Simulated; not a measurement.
in.yaml

```yaml
crystal:
  periodic: [false, false, false]
  atoms:
    - {symbol: Al, position_ang: [0.000000, 0.000000, 0.000000]}
    - {symbol: Al, position_ang: [0.000000, 0.000000, 2.546200]}
basis:
  gaussian: {orbitals: aug-cc-pVDZ}
total_charge: -1
magnetization: {spin_polarized: false, initial_magnetization: 1}
correlation: {method: ccsdt, electrons: outside_noble_gas}
```

```sh
$ dft run in.yaml --threads 1 --pin off --events-out ev --progress --plain --max-ram 2393MiB
```

Output:

```
922 factors; integrals over basis functions are off by at most 9.4e-8 eV
mean field evaluation 1: about -13162.0920 eV, gradient 9.1e0 eV
mean field evaluation 2: about -13162.1384 eV, gradient 8.9e0 eV
mean field evaluation 4: about -13163.5688 eV, gradient 1.7e0 eV
mean field evaluation 8: about -13163.6684 eV, gradient 1.2e-1 eV
mean field evaluation 16: about -13163.7270 eV, gradient 5.6e-1 eV
mean field evaluation 32: about -13164.1154 eV, gradient 2.1e-2 eV
mean field evaluation 64: about -13163.6690 eV, gradient 2.7e-4 eV
mean field evaluation 96: about -13164.1148 eV, gradient 3.4e-1 eV
mean field evaluation 128: about -13164.0609 eV, gradient 6.8e-1 eV
mean field evaluation 160: about -13164.1095 eV, gradient 1.7e-1 eV
...
mean field -13164.11542125 eV, -483.7723187730 hartree, gradient 5.5e-7 eV, S^2 0.750000; 27 other end points of the search recorded, 0 dependent functions left out
...
determinant -13164.11542125 eV, -483.7723187730 hartree, with singles and doubles -13167.76349330 eV, -483.9063829483 hartree
determinant -13163.93792891 eV, -483.7657960500 hartree, with singles and doubles -13167.81821342 eV, -483.9083938754 hartree
determinant -13163.66900438 eV, -483.7559132555 hartree, with singles and doubles -13167.78654633 eV, -483.9072301313 hartree
determinant -13162.27087501 eV, -483.7045329489 hartree, with singles and doubles -13165.71837237 eV, -483.8312261403 hartree
determinant -13162.12168943 eV, -483.6990504800 hartree, with singles and doubles -13165.89801358 eV, -483.8378278330 hartree
determinant -13162.10960306 eV, -483.6986063142 hartree, with singles and doubles -13165.74789985 eV, -483.8323112552 hartree
determinant -13162.01004901 eV, -483.6949477703 hartree, with singles and doubles -13165.92541689 eV, -483.8388348860 hartree
determinant -13161.87735072 eV, -483.6900711981 hartree, with singles and doubles -13166.06874623 eV, -483.8441021419 hartree
determinant -13161.84134601 eV, -483.6887480494 hartree, with singles and doubles -13165.33057122 eV, -483.8169747108 hartree
determinant -13161.82620400 eV, -483.6881915906 hartree, with singles and doubles -13165.32063303 eV, -483.8166094891 hartree
determinant -13161.60256041 eV, -483.6799728406 hartree, with singles and doubles -13165.06278366 eV, -483.8071336996 hartree
determinant -13161.47233302 eV, -483.6751870721 hartree, with singles and doubles -13165.31729169 eV, -483.8164866969 hartree
determinant -13161.39272058 eV, -483.6722613687 hartree, with singles and doubles -13165.29183202 eV, -483.8155510716 hartree
determinant -13161.37260430 eV, -483.6715221093 hartree, with singles and doubles -13165.20790404 eV, -483.8124667752 hartree
determinant -13164.11542125 eV, -483.7723187730 hartree, with singles and doubles -13167.76582701 eV, -483.9064687105 hartree
determinant -13163.93792891 eV, -483.7657960500 hartree, with singles and doubles -13167.81879982 eV, -483.9084154251 hartree
determinant -13163.66900438 eV, -483.7559132555 hartree, with singles and doubles -13167.78894277 eV, -483.9073181988 hartree
...
unrestricted determinant -13164.98473336 eV, -483.8042654038 hartree, S^2 1.9457
10 core orbitals not correlated: weight in the atoms' cores, before any rotation towards them, 1.000 or more for the frozen orbitals, at most 0.000 for the correlated occupied ones
reference -13163.66900438 eV, -483.7559132555 hartree; 4, 3 occupied and 40, 41 virtual orbitals, 922 factors
second order -3.45210578 eV of doubles, -0.03286157 eV of singles
...
cycle  17  -4.52503222 eV  change   -3.7e-5 eV  update   3.6e-5
cycle  18  -4.52503964 eV  change   -7.4e-6 eV  update   2.0e-5
cycle  19  -4.52506534 eV  change   -2.6e-5 eV  update   1.0e-5
cycle  20  -4.52507853 eV  change   -1.3e-5 eV  update   5.0e-6
cycle  21  -4.52507713 eV  change    1.4e-6 eV  update   2.7e-6
cycle  22  -4.52507624 eV  change    8.9e-7 eV  update   1.8e-6
cycle  23  -4.52507605 eV  change    1.9e-7 eV  update   1.1e-6
cycle  24  -4.52507656 eV  change   -5.1e-7 eV  update   6.5e-7
cycle  25  -4.52507726 eV  change   -7.0e-7 eV  update   3.4e-7
cycle  26  -4.52507739 eV  change   -1.3e-7 eV  update   1.8e-7
Total energy: -13168.19408177 eV, -483.9222067825 hartree
```

Ran on 1 thread of AMD EPYC 7R43, shared host: 39 s wall, 0.25 GiB peak host memory.
